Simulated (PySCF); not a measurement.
Substituent chemical shifts

Parent skeleton `[CH:1]#[CH:2]`; one hydrogen on atom 1 is replaced by X. Hydrogens on one atom are averaged.

- coordinates at the GFN2-xTB level
- GIAO PBE0/pcSseg-1 shieldings
- code: PySCF
- isolated molecule, no relativistic terms, single conformer, rapidly exchanging positions averaged

Shifts are taken against calculated references (same method and geometry level): ¹³C (186.93 ppm) and ¹H (31.72 ppm) against TMS.

Parent (X = H): C1 76.4, C2 76.4, H(C2) 1.03 ppm. Effects are Δδ = δ(X) − δ(H), positive for deshielding.

(1) Give Δδ (ppm) for X = allyl, CH2Cl, COOCH3, cPent, COCH3, 4-pyridyl, ethynyl, CH2F.

(2) Which position responds most, and to which substituents?

Results:

(1) 
```tsv
X	SMILES	C1	C2	H(C2)
allyl	C#CCC=C	+9.7	+0.0	+0.45
CH2Cl	C#CCCl	+7.3	+8.1	+1.08
COOCH3	C#CC(=O)OC	+3.2	+5.6	+1.17
cPent	C#CC1CCCC1	+19.2	-2.7	+0.49
COCH3	C#CC(C)=O	+8.0	+9.7	+1.67
4-pyridyl	C#Cc1ccncc1	+11.1	+15.9	+2.01
ethynyl	C#CC#C	-2.2	-6.1	+0.00
CH2F	C#CCF	+6.7	+10.0	+1.16
```

(2) C2: from -6.1 ppm with ethynyl to +15.9 ppm with 4-pyridyl.

Cost: 9 timed runs behind this (PBE0/pcSseg-1 NMR shielding; inputs of 4 to 17 atoms) took 1.2 to 19 s of wall time each (median 4.5 s), on one thread (processor not recorded).
